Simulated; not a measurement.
Rock-salt YN, treated with r²SCAN-D4 (PAW).

Settings: plane-wave cutoff 500 eV, 14×14×14 k mesh, Fermi–Dirac smearing 0.05 eV, scalar-relativistic PAW data made under PBE.

Cell (relaxed at this level):

```cif
data_N4Y4
_chemical_formula_sum 'Y4 N4'
_space_group_name_H-M_alt 'Fm-3m'
_space_group_IT_number 225
_space_group_name_Hall '-F 4 2 3'
_cell_length_a 4.88331
_cell_length_b 4.88331
_cell_length_c 4.88331
_cell_angle_alpha 90.000
_cell_angle_beta 90.000
_cell_angle_gamma 90.000
loop_
_atom_site_label
_atom_site_type_symbol
_atom_site_symmetry_multiplicity
_atom_site_Wyckoff_symbol
_atom_site_fract_x
_atom_site_fract_y
_atom_site_fract_z
_atom_site_occupancy
Y1 Y 4 a 0.00000 0.00000 0.00000 1
N1 N 4 b 0.50000 0.50000 0.50000 1
```
(The calculation used a cell of 2 atoms; values per cell refer to that cell.)

**Question.** Predict the band gap.

**Answer.** 
- band gap: 0.57 eV (on the SCF k mesh)

Spin–orbit coupling is not included.

It cost around 14 core-seconds (rough) of CPU time.
